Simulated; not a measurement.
This script for a ranking of conformers of C₄H₉FO, SMILES CC(O)CCF with the Python package of the program (0.2.0) holds a mistake.

The script, `conformers.py`:
```python
# -*- coding: utf-8 -*-
"""Conformer energies of C4H9FO."""

import dft
from rdkit import Chem
from rdkit.Chem import AllChem

rd = Chem.AddHs(Chem.MolFromSmiles("CC(O)CCF"))
ids = list(AllChem.EmbedMultipleConfs(rd, numConfs=20, randomSeed=879, pruneRmsThresh=0.4))
field = [energy for _, energy in AllChem.MMFFOptimizeMoleculeConfs(rd)]
distinct = {round(e, 2): i for i, e in zip(ids, field)}
chosen = sorted(distinct.items())[:4]
found = []
for force_field, index in chosen:
    geometry = dft.Crystal.molecule()
    for atom, xyz in zip(rd.GetAtoms(), rd.GetConformer(index).GetPositions()):
        geometry = geometry.atom(atom.GetSymbol(), xyz.round(5).tolist())
    job = (
        geometry.calculation()
        .basis(gaussian="cc-pVDZ")
        .functional("r2SCAN")
        .stress()
    )
    found.append(job.run().report["free_energy_ev"])
print("conformer   MMFF (kcal/mol)   this level (eV)")
for (force_field, index), e in zip(chosen, found):
    print(f"{index:9d} {force_field - chosen[0][0]:17.2f} {(e - min(found)):17.3f}")
```

```console
$ python conformers.py
Traceback (most recent call last):
  File "conformers.py", line 24, in <module>
    found.append(job.run().report["free_energy_ev"])
                 ~~~~~~~^^
  ...
dft.RefusalError: invalid value for `basis.gaussian`: such a run doesn't read output.stress; remove what it names
```
(Library frames cut from the traceback.)

Why does it end like this?

The fault: a molecule has no stress. The change:

```diff
--- before
+++ after
@@ -21,3 +21,2 @@
         .functional("r2SCAN")
-        .stress()
     )
```

After the fix:

`python conformers.py` gives:
```text
conformer   MMFF (kcal/mol)   this level (eV)
        8              0.00             0.000
        5              0.23             0.045
       10              0.72             0.034
        1              1.10             0.027
```

The conformers keep their force-field geometries. Hardware and time: 28 s on 1 thread of Arm Neoverse V2, on a shared host, peak memory 0.32 GiB.
